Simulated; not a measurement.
Job for the program: R-revPBE/def2-TZVPPD on H2O (SMILES O). Files ending in .json are basis or fitting sets from the Basis Set Exchange.

Input:
```yaml
crystal:
  periodic: [false, false, false]
  atoms:
    - {symbol: O, position_ang: [0.46462237, 0.31230193, 0.34750096]}
    - {symbol: H, position_ang: [0.07303512, -0.46952391, -0.05624283]}
    - {symbol: H, position_ang: [-0.11752488, 1.04178970, 0.10951450]}
basis:
  gaussian:
    orbitals: def2-TZVPPD.json
hamiltonian:
  xc: {name: revPBE}
scf: {lower_state_search: off}
```

The head of its log:

```
Functional definition: revPBE
[...]
these checks for a lower state are left out or cut short: stability, starts, cluster_reference, orbital_swaps, neighbouring_geometries, increment
integrals: 0.01 GiB planned
302 factors; their error is unknown
mean field: 0.11 GiB planned
mean field evaluation 1: about -2074.6712 eV, gradient 5.9e1 eV
mean field evaluation 2: about -2045.2816 eV, gradient 1.3e2 eV
```

Q: Predict the final total energy.

A: -76.4438 hartree.
